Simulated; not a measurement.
Input (PBE0/def2-QZVPP): A basis named .json is the Basis Set Exchange file of that set.

Input:
```yaml
crystal:
  periodic: [false, false, false]
  atoms:
    - {symbol: C, position_ang: [0.00940108, 0.00315426, 0.10262029]}
    - {symbol: H, position_ang: [-0.01915108, 0.98625848, -0.33929582]}
    - {symbol: H, position_ang: [-0.03725541, -1.00518403, -0.27642595]}
basis:
  gaussian:
    orbitals: def2-QZVPP.json
hamiltonian:
  xc: {name: PBE0}
magnetization: {spin_polarized: true, initial_magnetization: 2}
```

Output:

```
Functional definition: PBE0
integrals: 0.01 GiB planned
299 factors; their error is unknown
mean field: 0.28 GiB planned
mean field evaluation 1: about -1063.0906 eV, gradient 1.7e1 eV
mean field evaluation 2: about -1063.5858 eV, gradient 1.3e1 eV
mean field evaluation 4: about -1064.4696 eV, gradient 2.2e-1 eV
mean field evaluation 8: about -1064.4689 eV, gradient 2.5e-3 eV
mean field -1064.46887861 eV, -39.1185097659 hartree, gradient 8.1e-5 eV, S^2 2.006997; 0 other end points of the search recorded, 0 dependent functions left out
reference -1064.46890507 eV, -39.1185107382 hartree; 5, 3 occupied and 112, 114 virtual orbitals, 299 factors
Total energy: -1064.46890507 eV, -39.1185107382 hartree
```
